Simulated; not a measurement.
We consider chalcopyrite AgAlSe2, described by revPBE (plane waves, PAW).

Run with plane-wave cutoff 520 eV, 8×8×8 k mesh, Fermi–Dirac smearing 0.01 eV, no spin polarisation, scalar-relativistic PAW data made under PBE.

On both sides of the equilibrium volume: at 25.474 Å³/atom the pressure is 1.01 GPa and the direct gap at Γ 1.216 eV; at 26.514 Å³/atom they are -0.89 GPa and 1.117 eV. The fitted bulk modulus is 47.2 GPa.

Task: Work out the volume deformation potential of this gap and its pressure coefficient, in two ways.

Result: a_V = dE_g/d ln V = (1.117 − 1.216)/ln(26.514/25.474) = -2.47 eV. Since dP = −B d ln V, dE_g/dP = −a_V/B = 52 meV/GPa. Straight from the pressures: (1.216 − 1.117)/(1.01 − (-0.89)) = 52 meV/GPa. At this level and over this range the gap at Γ widens under pressure.

Spin–orbit coupling is not included.

Note: the volume lies 9 % above that of the published cell; the bulk modulus comes from volumes at which shape and atoms were relaxed.
